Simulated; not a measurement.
Input file for the program: U-CCSD(T)/cc-pV(T+d)Z on AlCl, a point of a bond scan (R = 3.780 Å). Files ending in .json are basis or fitting sets from the Basis Set Exchange.

Input:
```yaml
crystal:
  periodic: [false, false, false]
  atoms:
    - {symbol: Al, position_ang: [-0.00000000, -0.00000000, -1.22410432]}
    - {symbol: Cl, position_ang: [0.00000000, 0.00000000, 2.55621785]}
basis:
  gaussian:
    orbitals: cc-pV_T+d_Z.json
correlation: {method: ccsd_t, electrons: outside_noble_gas}
scf: {omitted_lower_state_checks: [cluster_reference]}
magnetization: {spin_polarized: true, initial_magnetization: 0}
```

It printed:

```
WARN dft: RAYON_NUM_THREADS=1 ignored (pool sized by the plan → 1); use --threads N
Functional definition: HF
these checks for a lower state are left out or cut short: cluster_reference
integrals: 0.08 GiB planned
472 factors; integrals over basis functions are off by at most 7.7e-4 eV
mean field: 0.17 GiB planned
mean field evaluation 1: about -19084.4369 eV, gradient 1.4e1 eV
mean field evaluation 2: about -19084.4421 eV, gradient 1.4e1 eV
mean field evaluation 4: about -19086.0071 eV, gradient 1.0e0 eV
mean field evaluation 8: about -19086.0348 eV, gradient 7.1e-4 eV
mean field evaluation 16: about -19082.4283 eV, gradient 1.6e1 eV
mean field evaluation 32: about -19085.1364 eV, gradient 3.7e-1 eV
mean field evaluation 64: about -19085.0446 eV, gradient 1.4e-5 eV
mean field evaluation 96: about -19086.0328 eV, gradient 3.0e-1 eV
mean field evaluation 128: about -19085.0835 eV, gradient 2.2e-2 eV
mean field evaluation 160: about -19084.9008 eV, gradient 3.8e-1 eV
mean field evaluation 192: about -19085.9957 eV, gradient 5.4e-1 eV
mean field evaluation 224: about -19085.1290 eV, gradient 2.6e-1 eV
mean field evaluation 256: about -19085.1528 eV, gradient 2.7e-2 eV
mean field -19086.03477018 eV, -701.3988408252 hartree, gradient 5.5e-6 eV, S^2 0.000000; 21 other end points of the search recorded, 0 dependent functions left out
10 core orbitals not correlated
reference -19086.03477018 eV, -701.3988408252 hartree; 5, 5 occupied and 63, 63 virtual orbitals, 472 factors
second order -6.34013400 eV of doubles, -0.00000000 eV of singles
coupled cluster: 0.21 GiB planned
cycle   1  -6.81535779 eV  change   -4.8e-1 eV  update   8.8e-2
cycle   2  -6.97907644 eV  change   -1.6e-1 eV  update   4.2e-2
cycle   3  -7.10045203 eV  change   -1.2e-1 eV  update   3.2e-2
cycle   4  -7.10299579 eV  change   -2.5e-3 eV  update   1.2e-2
cycle   5  -7.09607810 eV  change    6.9e-3 eV  update   7.5e-3
cycle   6  -7.09632253 eV  change   -2.4e-4 eV  update   3.9e-3
cycle   7  -7.09759813 eV  change   -1.3e-3 eV  update   1.7e-3
cycle   8  -7.09755247 eV  change    4.6e-5 eV  update   4.7e-4
cycle   9  -7.09750089 eV  change    5.2e-5 eV  update   2.3e-4
cycle  10  -7.09757176 eV  change   -7.1e-5 eV  update   1.3e-4
cycle  11  -7.09753486 eV  change    3.7e-5 eV  update   8.3e-5
cycle  12  -7.09753845 eV  change   -3.6e-6 eV  update   4.6e-5
cycle  13  -7.09754506 eV  change   -6.6e-6 eV  update   2.4e-5
cycle  14  -7.09754806 eV  change   -3.0e-6 eV  update   1.1e-5
perturbative correction -0.28421861 eV, -0.0104448414 hartree
Total energy: -19093.41653686 eV, -701.6701157470 hartree
Checks for a lower state left out: cluster_reference
```

The run converged.

Cost: very roughly 5 core-seconds.
